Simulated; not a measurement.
# C5H8O: molecular dynamics

Purpose: to follow the molecule's vibrations and see whether its bonds hold. The start is relaxed first. Runs: 291 steps of 0.5 fs under a Langevin thermostat at 300 K; 400 steps of 0.5 fs under a Nosé-Hoover thermostat at 1000 K. SMILES of the start: C#CC(C)OC.

All numbers below are computed with an electronic-structure code (RKS PBE-D4/STO-3G).

### Step 1. The starting structure

Bond lengths: C1–C2 1.153 Å, C2–C3 1.450 Å, C3–C4 1.542 Å, C3–O5 1.449 Å, O5–C6 1.418 Å, C1–H7 1.090 Å, C3–H8 1.096 Å, C4–H9 1.105 Å, C4–H10 1.106 Å, C4–H11 1.009 Å, C6–H12 1.116 Å, C6–H13 1.127 Å, C6–H14 1.082 Å. Angles (14 of 21 angles, heavy atoms first): C1–C2–C3 178.0°, C2–C3–C4 114.4°, C2–C3–O5 111.1°, C4–C3–O5 103.5°, C3–O5–C6 113.6°, C2–C1–H7 175.0°, C2–C3–H8 114.2°, C4–C3–H8 106.9°, O5–C3–H8 105.7°, C3–C4–H9 105.5°, C3–C4–H10 108.3°, C3–C4–H11 113.5°, O5–C6–H12 109.7°, O5–C6–H13 109.5°.

Coordinates:

```xyz
14

C    -2.4395    0.1149    0.4064
C    -1.3600    0.0347    0.0092
C    -0.0009   -0.1127   -0.4738
C     0.3417    0.7670   -1.6927
O     0.9582    0.3076    0.5284
C     1.1344   -0.6314    1.5762
H    -3.4630    0.2774    0.7428
H     0.2744   -1.1406   -0.7357
H    -0.3989    0.4991   -2.4682
H     0.1164    1.8188   -1.4359
H     1.2922    0.6562   -2.0138
H     1.8861   -0.2455    2.3047
H     0.1498   -0.8022    2.0980
H     1.4962   -1.5724    1.1832
```

### Step 2. Preparing the start

Input file input.yaml:

```yaml
crystal:
  periodic: [false, false, false]
  atoms:
    - { symbol: C, position_ang: [-2.4395, 0.1149, 0.4064] }
    - { symbol: C, position_ang: [-1.36, 0.0347, 0.0092] }
    - { symbol: C, position_ang: [-0.0009, -0.1127, -0.4738] }
    - { symbol: C, position_ang: [0.3417, 0.767, -1.6927] }
    - { symbol: O, position_ang: [0.9582, 0.3076, 0.5284] }
    - { symbol: C, position_ang: [1.1344, -0.6314, 1.5762] }
    - { symbol: H, position_ang: [-3.463, 0.2774, 0.7428] }
    - { symbol: H, position_ang: [0.2744, -1.1406, -0.7357] }
    - { symbol: H, position_ang: [-0.3989, 0.4991, -2.4682] }
    - { symbol: H, position_ang: [0.1164, 1.8188, -1.4359] }
    - { symbol: H, position_ang: [1.2922, 0.6562, -2.0138] }
    - { symbol: H, position_ang: [1.8861, -0.2455, 2.3047] }
    - { symbol: H, position_ang: [0.1498, -0.8022, 2.098] }
    - { symbol: H, position_ang: [1.4962, -1.5724, 1.1832] }
basis:
  gaussian: { orbitals: STO-3G }
hamiltonian:
  xc: pbe
  dispersion: d4
relax:
  f_tol: 0.02
  max_steps: 40
output:
  orbitals: {}
```

Command:

```console
dft run input.yaml --threads 1 --pin off --max-ram 2048MiB --backend cpu --events-out ev --progress --plain --runs-dir out
```

What it wrote, cut to the lines that bear on the results:

```text
Warning: RAYON_NUM_THREADS=1 ignored (pool sized by the plan → 1); use --threads N
[...]
Functional definition: PBE
[...]
582 factors; integrals over basis functions are off by at most 1.5e-5 eV
[...]
mean field -7257.18155540 eV, -266.6965030668 hartree, gradient 4.6e-5 eV, S^2 0.000000; 0 other end points of the search recorded, 0 dependent functions left out
[...]
reference -7257.18158374 eV, -266.6965041082 hartree; 23, 23 occupied and 15, 15 virtual orbitals, 582 factors
relax step   1: F+E_penalty+E_count = -7257.44723747 eV  Δ(F+E_penalty+E_count) = +0.000e0 eV  max|allowed force component| = 8.554e0 eV/Å  Δτ_max = 0.0000 Å  (22 SCF iters, accepted)
[...]
relax step   7: F+E_penalty+E_count = -7258.35648931 eV  Δ(F+E_penalty+E_count) = -3.068e-4 eV  max|allowed force component| = 3.642e-2 eV/Å  Δτ_max = 0.0090 Å  (21 SCF iters, accepted)
[...]
relax step   8: F+E_penalty+E_count = -7258.35674214 eV  Δ(F+E_penalty+E_count) = -2.528e-4 eV  max|allowed force component| = 1.018e-2 eV/Å  Δτ_max = 0.0113 Å  (29 SCF iters, accepted)
582 factors; integrals over basis functions are off by at most 1.2e-5 eV
[...]
mean field -7258.09475597 eV, -266.7300625684 hartree, gradient 9.5e-6 eV, S^2 0.000000; 1 other end points of the search recorded, 0 dependent functions left out
[...]
reference -7258.09478412 eV, -266.7300636031 hartree; 23, 23 occupied and 15, 15 virtual orbitals, 582 factors
Total energy: -7258.35677030 eV, -266.7396914175 hartree
Atom 0 at    -2.437048     0.088457     0.475481 Å, force    -0.008870     0.001074    -0.000543 eV/Å
Atom 1 at    -1.314975    -0.014831     0.018042 Å, force     0.010184    -0.003258    -0.000386 eV/Å
Atom 2 at     0.100233    -0.105610    -0.500729 Å, force    -0.002188    -0.004653     0.001893 eV/Å
Atom 3 at     0.302376     0.816375    -1.751057 Å, force    -0.001587     0.003106    -0.007957 eV/Å
Atom 4 at     1.105680     0.341912     0.503376 Å, force    -0.001363     0.003399     0.003386 eV/Å
Atom 5 at     1.073943    -0.632954     1.613909 Å, force    -0.001385    -0.000116    -0.000706 eV/Å
Atom 6 at    -3.442692     0.176254     0.875552 Å, force    -0.001086     0.000884     0.001320 eV/Å
Atom 7 at     0.291680    -1.176512    -0.796827 Å, force    -0.001047     0.002737    -0.001920 eV/Å
Atom 8 at    -0.393651     0.518633    -2.556993 Å, force     0.000173     0.000980     0.002676 eV/Å
Atom 9 at     0.110382     1.870450    -1.479549 Å, force     0.000825     0.000299    -0.000084 eV/Å
Atom 10 at     1.342309     0.720785    -2.115084 Å, force     0.000806    -0.001180     0.000640 eV/Å
Atom 11 at     1.840122    -0.292863     2.343655 Å, force     0.002276    -0.000514    -0.000154 eV/Å
Atom 12 at     0.079566    -0.670462     2.123192 Å, force     0.000995     0.000347    -0.003461 eV/Å
Atom 13 at     1.329176    -1.668733     1.275832 Å, force     0.002269    -0.003106     0.005298 eV/Å
Dipole moment:    -0.030341    -0.164623    -0.023281 e Å
```

Wall time 25 s (1 thread of Arm Neoverse V1, shared host); peak memory 0.11 GiB.

Relaxation path:

| step | energy from step 1 (eV) | largest force component (eV/Å) |
| --- | --- | --- |
| 1 | 0.0000 | 8.5538 |
| 2 | -0.8577 | 2.1721 |
| 3 | -0.9001 | 0.6467 |
| 4 | -0.9063 | 0.1453 |
| 5 | -0.9083 | 0.0745 |
| 6 | -0.9089 | 0.0527 |
| 7 | -0.9093 | 0.0364 |
| 8 | -0.9095 | 0.0102 |

Step 1 is the start.

After: Bond lengths: C1–C2 1.216 Å, C2–C3 1.510 Å, C3–C4 1.567 Å, C3–O5 1.490 Å, O5–C6 1.478 Å, C1–H7 1.086 Å, C3–H8 1.127 Å, C4–H9 1.106 Å, C4–H10 1.105 Å, C4–H11 1.106 Å, C6–H12 1.111 Å, C6–H13 1.118 Å, C6–H14 1.119 Å. Angles (14 of 21 angles, heavy atoms first): C1–C2–C3 177.5°, C2–C3–C4 111.1°, C2–C3–O5 112.5°, C4–C3–O5 105.9°, C3–O5–C6 107.1°, C2–C1–H7 179.5°, C2–C3–H8 107.8°, C4–C3–H8 109.1°, O5–C3–H8 110.3°, C3–C4–H9 110.0°, C3–C4–H10 110.0°, C3–C4–H11 109.5°, O5–C6–H12 106.1°, O5–C6–H13 112.6°.

### Step 3. Run 1

291 steps of 0.5 fs under a Langevin thermostat at 300 K, from the relaxed start.

Input file input.yaml:

```yaml
crystal:
  periodic: [false, false, false]
  atoms:
    - { symbol: C, position_ang: [-2.437048, 0.088457, 0.475481] }
    - { symbol: C, position_ang: [-1.314975, -0.014831, 0.018042] }
    - { symbol: C, position_ang: [0.100233, -0.10561, -0.500729] }
    - { symbol: C, position_ang: [0.302376, 0.816375, -1.751057] }
    - { symbol: O, position_ang: [1.10568, 0.341912, 0.503376] }
    - { symbol: C, position_ang: [1.073943, -0.632954, 1.613909] }
    - { symbol: H, position_ang: [-3.442692, 0.176254, 0.875552] }
    - { symbol: H, position_ang: [0.29168, -1.176512, -0.796827] }
    - { symbol: H, position_ang: [-0.393651, 0.518633, -2.556993] }
    - { symbol: H, position_ang: [0.110382, 1.87045, -1.479549] }
    - { symbol: H, position_ang: [1.342309, 0.720785, -2.115084] }
    - { symbol: H, position_ang: [1.840122, -0.292863, 2.343655] }
    - { symbol: H, position_ang: [0.079566, -0.670462, 2.123192] }
    - { symbol: H, position_ang: [1.329176, -1.668733, 1.275832] }
basis:
  gaussian: { orbitals: STO-3G }
hamiltonian:
  xc: pbe
  dispersion: d4
md:
  timestep: 0.5
  n_steps: 291
  ensemble: nvt_langevin
  temperature: 300.0
  initial_velocities: maxwell_boltzmann
  seed: 753161
  friction: 0.005
```

Command:

```console
dft run input.yaml --threads 1 --pin off --max-ram 2048MiB --backend cpu --events-out ev --progress --plain --runs-dir out
```

What it wrote, cut to the lines that bear on the results:

```text
Warning: RAYON_NUM_THREADS=1 ignored (pool sized by the plan → 1); use --threads N
[...]
Functional definition: PBE
[...]
579 factors; integrals over basis functions are off by at most 1.6e-5 eV
[...]
mean field -7258.09475706 eV, -266.7300626087 hartree, gradient 5.3e-5 eV, S^2 0.000000; 0 other end points of the search recorded, 0 dependent functions left out
[...]
reference -7258.09478532 eV, -266.7300636471 hartree; 23, 23 occupied and 15, 15 virtual orbitals, 579 factors
md step     0: t =     0.00 fs  T =   278.6 K  F+E_penalty+E_count = -7258.35674323 eV  E_kin = 0.504114 eV  (23 SCF iters)
[...]
md step    22: t =    11.00 fs  T =   185.0 K  F+E_penalty+E_count = -7258.14490352 eV  E_kin = 0.334702 eV  (29 SCF iters, 3 dispersion substeps)
[...]
md step    44: t =    22.00 fs  T =   164.9 K  F+E_penalty+E_count = -7258.09516330 eV  E_kin = 0.298373 eV  (30 SCF iters)
[...]
md step    66: t =    33.00 fs  T =   255.7 K  F+E_penalty+E_count = -7258.12433694 eV  E_kin = 0.462740 eV  (28 SCF iters, 3 dispersion substeps)
[...]
md step    86: t =    43.00 fs  T =   327.9 K  F+E_penalty+E_count = -7258.19628076 eV  E_kin = 0.593470 eV  (27 SCF iters, 3 dispersion substeps)
md step    87: t =    43.50 fs  T =   331.7 K  F+E_penalty+E_count = -7258.20342672 eV  E_kin = 0.600314 eV  (24 SCF iters, 3 dispersion substeps)
```

### Step 4. The log goes on: dynamics from the start

The log, continued, cut to the lines that bear on the results:

```text
md step    88: t =    44.00 fs  T =   335.3 K  F+E_penalty+E_count = -7258.19356083 eV  E_kin = 0.606743 eV  (28 SCF iters, 3 dispersion substeps)
[...]
md step   117: t =    58.50 fs  T =   193.7 K  F+E_penalty+E_count = -7258.00199414 eV  E_kin = 0.350522 eV  (30 SCF iters, 3 dispersion substeps)
[...]
md step   146: t =    73.00 fs  T =   286.1 K  F+E_penalty+E_count = -7258.16794132 eV  E_kin = 0.517748 eV  (28 SCF iters, 3 dispersion substeps)
[...]
md step   175: t =    87.50 fs  T =   225.3 K  F+E_penalty+E_count = -7258.08053951 eV  E_kin = 0.407628 eV  (24 SCF iters)
[...]
md step   202: t =   101.00 fs  T =   204.4 K  F+E_penalty+E_count = -7257.96918036 eV  E_kin = 0.369876 eV  (30 SCF iters)
md step   203: t =   101.50 fs  T =   212.7 K  F+E_penalty+E_count = -7257.99018834 eV  E_kin = 0.384890 eV  (30 SCF iters)
```

### Step 5. More of the same log: dynamics from the start

The log, continued, cut to the lines that bear on the results:

```text
md step   204: t =   102.00 fs  T =   219.5 K  F+E_penalty+E_count = -7257.99709425 eV  E_kin = 0.397206 eV  (29 SCF iters)
[...]
md step   226: t =   113.00 fs  T =   220.0 K  F+E_penalty+E_count = -7257.89374269 eV  E_kin = 0.398090 eV  (25 SCF iters, 3 dispersion substeps)
[...]
md step   248: t =   124.00 fs  T =   303.1 K  F+E_penalty+E_count = -7257.99413872 eV  E_kin = 0.548548 eV  (28 SCF iters, 3 dispersion substeps)
[...]
md step   270: t =   135.00 fs  T =   313.6 K  F+E_penalty+E_count = -7257.93991420 eV  E_kin = 0.567504 eV  (30 SCF iters, 3 dispersion substeps)
[...]
md step   290: t =   145.00 fs  T =   321.4 K  F+E_penalty+E_count = -7257.96537124 eV  E_kin = 0.581619 eV  (30 SCF iters, 3 dispersion substeps)
[...]
md step   291: t =   145.50 fs  T =   328.2 K  F+E_penalty+E_count = -7257.99159561 eV  E_kin = 0.593998 eV  (26 SCF iters, 3 dispersion substeps)
[...]
Atom 4 at     1.091303     0.555842     0.395506 Å, force    -0.979139    -0.922396    -0.694210 eV/Å
Atom 5 at     1.150257    -0.486843     1.478113 Å, force    -0.743497     1.688833     0.706758 eV/Å
Atom 6 at    -3.315098    -0.699601     1.377035 Å, force     0.841874     0.329048    -0.561781 eV/Å
Atom 7 at     0.164757    -0.849120    -0.990016 Å, force    -0.253410     0.521801     0.032105 eV/Å
Atom 8 at    -0.784322     0.931941    -2.455559 Å, force     0.226332     0.188079    -0.181335 eV/Å
Atom 9 at    -0.529279     2.228802    -1.268098 Å, force    -0.344376     0.572019     0.471963 eV/Å
Atom 10 at     0.884643     1.497629    -2.011910 Å, force     0.651079    -0.226535    -0.243188 eV/Å
Atom 11 at     2.050125    -0.166868     2.119272 Å, force    -0.924942    -0.814661    -0.756706 eV/Å
Atom 12 at     0.184681    -0.343467     2.096984 Å, force     1.187420    -0.684258    -0.317509 eV/Å
Atom 13 at     1.193951    -1.543576     1.085873 Å, force     0.275638     0.361590     0.280406 eV/Å
Dipole moment:    -0.090195    -0.157861    -0.028980 e Å
```

Wall time 14 min (1 thread of Arm Neoverse V1, shared host); peak memory 0.25 GiB.

### Step 6. The trajectory

One step in 15; energies are changes from step 0:

| time (fs) | T (K) | potential energy change (meV/atom) |
| --- | --- | --- |
| 0.0 | 279 | 0.0 |
| 7.5 | 100 | 26.0 |
| 15.0 | 203 | 13.2 |
| 22.5 | 170 | 18.3 |
| 30.0 | 265 | 12.5 |
| 37.5 | 155 | 32.4 |
| 45.0 | 297 | 16.5 |
| 52.5 | 234 | 23.2 |
| 60.0 | 215 | 21.2 |
| 67.5 | 184 | 27.1 |
| 75.0 | 230 | 21.3 |
| 82.5 | 205 | 20.9 |
| 90.0 | 160 | 29.5 |
| 97.5 | 237 | 23.4 |
| 105.0 | 251 | 25.7 |
| 112.5 | 205 | 35.4 |
| 120.0 | 240 | 30.5 |
| 127.5 | 207 | 40.7 |
| 135.0 | 314 | 29.8 |
| 142.5 | 172 | 46.7 |
| 145.5 | 328 | 26.1 |

time (fs), T (K) and a bar:
```
      0.0        279 #######################
      6.5        105 
     12.5        183 ###########
     19.0        160 #######
     25.5        178 ##########
     31.5        261 #####################
     38.0        169 #########
     44.5        314 ############################
     50.5        211 ##############
     57.0        212 ##############
     63.5        224 ################
     69.5        169 #########
     76.0        203 #############
     82.0        193 ############
     88.5        193 ############
     95.0        215 ###############
    101.0        204 #############
    107.5        241 ##################
    114.0        273 #######################
    120.0        240 ##################
    126.5        224 ################
    133.0        238 ##################
    139.0        257 ####################
    145.5        328 ##############################
```

Maxima of the velocity power spectrum (cm⁻¹, relative height; resolution about 460 cm⁻¹): 630 (46), 1150 (78), 1600 (100), 3320 (79).

### Step 7. Positions and forces

Positions (Å) and forces (eV/Å):

```xyz
14
time_fs=21.0 T=173 dE=0.2395
C    -2.477    0.025    0.528    1.523   -0.148   -0.524
C    -1.340   -0.092    0.086   -0.871    0.622    0.393
C     0.054   -0.091   -0.479    0.715    1.438   -0.333
C     0.215    0.888   -1.756   -1.318   -2.917   -0.219
O     1.137    0.381    0.464   -0.490    0.342   -0.019
C     1.205   -0.627    1.546   -1.165   -0.829   -1.069
H    -3.462    0.143    0.935   -0.603   -0.022    0.223
H     0.249   -1.132   -0.808    0.368   -0.558   -0.269
H    -0.480    0.479   -2.558    0.823    0.522    0.626
H    -0.060    1.901   -1.551   -0.356    1.381    0.564
H     1.253    0.831   -2.092    0.465    0.007   -0.223
H     1.920   -0.341    2.330    0.455    0.261    0.011
H     0.197   -0.787    2.003    0.055    0.115    0.251
H     1.463   -1.597    1.049    0.399   -0.217    0.588
14
time_fs=41.5 T=300 dE=0.2225
C    -2.394   -0.012    0.636   -0.558   -0.181    0.251
C    -1.304   -0.078    0.116    1.008   -0.098   -0.595
C     0.086   -0.048   -0.512   -1.125    0.834    1.219
C     0.118    0.959   -1.676   -0.774   -2.089   -1.637
O     1.083    0.440    0.460    0.020    0.150   -0.002
C     1.251   -0.593    1.484    0.158   -0.148    0.450
H    -3.374   -0.054    1.087   -0.231    0.115    0.136
H     0.343   -1.060   -0.835    0.218   -1.088   -0.588
H    -0.606    0.607   -2.480    1.019    0.385    0.565
H    -0.181    1.922   -1.367   -0.694    1.974    0.849
H     1.146    1.018   -2.020    0.637   -0.016   -0.713
H     1.875   -0.067    2.229    0.494   -0.349    0.310
H     0.327   -0.921    2.023   -0.252    0.202   -0.303
H     1.747   -1.530    1.103    0.080    0.310    0.059
14
time_fs=62.5 T=238 dE=0.2701
C    -2.342   -0.119    0.738   -0.772    0.425    0.394
C    -1.312   -0.107    0.082   -0.112    0.035    0.186
C     0.065    0.022   -0.556   -0.811   -0.347    1.238
C     0.050    1.081   -1.679   -0.186   -0.451   -0.146
O     1.040    0.508    0.475    0.195   -0.489   -0.053
C     1.276   -0.580    1.477   -1.475   -0.431   -1.023
H    -3.294    0.010    1.314    1.086   -0.367   -0.690
H     0.366   -0.978   -0.914    0.252   -0.602   -0.498
H    -0.676    0.869   -2.490    0.340   -0.171    0.152
H    -0.200    2.018   -1.222   -0.611    1.312    0.522
H     1.066    1.203   -2.030    0.824   -0.119   -0.829
H     1.832   -0.064    2.232    1.274    0.500    1.245
H     0.328   -0.930    1.974    0.121    0.078   -0.369
H     1.823   -1.502    1.114   -0.124    0.626   -0.130
14
time_fs=83.0 T=223 dE=0.2766
C    -2.286   -0.148    0.813   -1.464   -0.464    0.740
C    -1.305   -0.184    0.111    1.306    0.929   -0.800
C     0.045    0.085   -0.523   -0.382    0.544   -0.455
C     0.050    1.181   -1.679   -0.319   -0.968    0.383
O     1.015    0.553    0.471    0.710    0.651    0.119
C     1.238   -0.525    1.447   -1.915   -1.445   -1.700
H    -3.206   -0.296    1.372    0.013    0.134    0.038
H     0.332   -0.867   -1.026    0.509   -0.454   -0.066
H    -0.729    0.879   -2.385   -0.169   -0.100   -0.612
H    -0.163    2.207   -1.389   -0.223    0.523    0.808
H     1.034    1.181   -2.159    0.302   -0.192   -0.267
H     1.893   -0.176    2.213    1.397    0.703    1.140
H     0.248   -0.777    1.920    0.387   -0.317    0.017
H     1.648   -1.448    0.919   -0.152    0.456    0.655
14
time_fs=104.0 T=216 dE=0.3843
C    -2.288   -0.256    0.823    2.874    0.750   -2.011
C    -1.283   -0.057    0.119   -2.812   -1.076    1.851
C     0.040    0.071   -0.542   -0.097    2.286   -0.133
C    -0.028    1.175   -1.669    1.987    0.306    1.206
O     1.032    0.630    0.469   -0.509   -0.313   -0.579
C     1.189   -0.479    1.442   -1.776   -0.584   -1.555
H    -3.163   -0.307    1.434   -0.723   -0.120    0.407
H     0.345   -0.882   -0.999    0.450   -0.894   -0.064
H    -0.761    1.033   -2.429   -1.090   -0.783   -1.174
H    -0.264    2.117   -1.183   -0.236    0.750    0.443
H     0.986    1.311   -2.109   -0.325   -0.267   -0.098
H     1.988   -0.223    2.099    1.471    0.406    1.175
H     0.238   -0.672    2.031    0.612    0.002   -0.297
H     1.430   -1.366    0.806    0.173   -0.463    0.829
14
time_fs=124.5 T=318 dE=0.3310
C    -2.320   -0.302    0.827   -0.920   -0.272    0.559
C    -1.328   -0.053    0.183    1.214    0.213   -0.964
C     0.007    0.212   -0.511   -0.840   -1.193   -0.566
C    -0.086    1.214   -1.678    1.170    1.869    0.722
O     1.055    0.587    0.419    0.353    0.520    0.556
C     1.149   -0.470    1.463   -0.799    0.619   -0.300
H    -3.212   -0.558    1.395    0.068    0.100   -0.072
H     0.347   -0.697   -1.065   -0.330   -0.989    0.332
H    -0.768    0.875   -2.440   -0.585   -0.551   -0.838
H    -0.429    2.192   -1.323   -0.291    0.382    0.137
H     0.937    1.392   -2.090   -0.414   -0.363   -0.055
H     2.018   -0.066    2.002    0.495   -0.603    0.724
H     0.227   -0.471    2.150    0.926   -0.250   -0.706
H     1.327   -1.497    1.013   -0.047    0.517    0.472
14
time_fs=145.5 T=328 dE=0.3651
C    -2.402   -0.406    0.811   -0.211    0.050    0.359
C    -1.371   -0.054    0.254   -0.946   -0.238   -0.145
C    -0.112    0.156   -0.522    2.345    0.640    0.485
C    -0.121    1.295   -1.646   -1.125   -1.466    0.565
O     1.091    0.556    0.396   -0.979   -0.922   -0.694
C     1.150   -0.487    1.478   -0.744    1.689    0.707
H    -3.315   -0.700    1.377    0.842    0.329   -0.562
H     0.165   -0.849   -0.990   -0.253    0.522    0.032
H    -0.784    0.932   -2.456    0.226    0.188   -0.181
H    -0.529    2.229   -1.268   -0.344    0.572    0.472
H     0.885    1.498   -2.012    0.651   -0.227   -0.243
H     2.050   -0.167    2.119   -0.925   -0.815   -0.757
H     0.185   -0.344    2.097    1.187   -0.684   -0.318
H     1.194   -1.544    1.086    0.276    0.362    0.280
```

Reading of run 1. Against a set 300 K the second half averages 232 K with a spread of 50 K; 29 meV/atom has gone into potential energy, and a thermostat that acts over some 200 fs has not made it up in 146 fs. The bonds all hold.

(Part 1 of 2 ends here.)
